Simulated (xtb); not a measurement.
Species: C₄H₆, SMILES `CC#CC` (charge 0, multiplicity 1).

Give a relaxed geometry from GFN2-xTB run with xtb.

the end point of this relaxation (outside a Z-matrix the atoms follow the SMILES, hydrogens last).
Cartesian coordinates (Å) in one orientation:
```xyz
10

C      2.037    -0.198    -0.064
C      0.596    -0.058    -0.071
C     -0.596     0.058    -0.076
C     -2.037     0.198    -0.083
H      2.320    -1.131     0.425
H      2.492     0.634     0.474
H      2.417    -0.207    -1.086
H     -2.451    -0.228    -0.997
H     -2.468    -0.320     0.774
H     -2.311     1.252    -0.030
```
